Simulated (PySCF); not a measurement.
C5H11N.
SMILES with atom numbers: `[CH3:1]/[CH:2]=[CH:3]/[CH2:4][CH2:5][NH2:6]` (hydrogens: H7, H8, H9 on C1; H10 on C2; H11 on C3; H12, H13 on C4; H14, H15 on C5; H16, H17 on N6)

Cartesian coordinates in Å at the GFN2-xTB level; atoms count from 1:
```
atom  x, y, z in Å
C1     3.021    0.051    0.134
C2     1.607    0.528    0.129
C3     0.563   -0.213   -0.203
C4    -0.854    0.258   -0.198
C5    -1.707   -0.546    0.803
N6    -3.103   -0.159    0.861
H7     3.083   -0.990   -0.170
H8     3.623    0.653   -0.546
H9     3.450    0.153    1.131
H10    1.465    1.563    0.416
H11    0.705   -1.248   -0.488
H12   -0.896    1.320    0.060
H13   -1.284    0.133   -1.198
H14   -1.669   -1.607    0.540
H15   -1.289   -0.431    1.807
H16   -3.187    0.818    1.122
H17   -3.535   -0.271   -0.051
```

The closed-shell ground state was solved at several levels (PySCF, density fitting, gas phase, non-relativistic).

```json
{"level": "B3LYP/pcJ-1", "basis functions": "272", "total energy (Eh)": "-251.9061", "HOMO (eV)": "-6.24", "LUMO (eV)": "0.49", "gap (eV)": "6.73", "dipole (D)": "1.35"}
{"level": "PBE0/pcSseg-1", "basis functions": "157", "total energy (Eh)": "-251.5411", "HOMO (eV)": "-6.50", "LUMO (eV)": "0.70", "gap (eV)": "7.20", "dipole (D)": "1.36"}
```

**Question.** What might PBE0/def2-SVPD (208 basis functions) give for the same quantities?

**Answer.** Total energy -251.4098 Eh, HOMO -6.60 eV, LUMO 0.58 eV, gap 7.18 eV, dipole 1.34 D.

**Question.** Over all these levels, which gives the widest orbital gap and which the narrowest?

**Answer.** PBE0/pcSseg-1 (global hybrid, 25 % exact exchange) has the widest, 7.20 eV, and B3LYP/pcJ-1 (global hybrid, 20 % exact exchange) the narrowest, 6.73 eV. Functional and basis both differ between the two, so the spread mixes both effects.

**Question.** How far do the dipole and the HOMO energy spread over the levels?

**Answer.** The dipole runs from 1.34 to 1.36 D (mean 1.35 D) and the HOMO from -6.60 to -6.24 eV.

One conformer stands for the species.

Wall-clock times with 17 atoms in the input: PBE0/pcSseg-1 NMR shielding, 54 s; TDDFT PBE0/def2-SVPD, 75 s; B3LYP/pcJ-1 indirect spin-spin coupling, 96 s. They ran on one thread (processor not recorded). Each time covers all that its run computed.
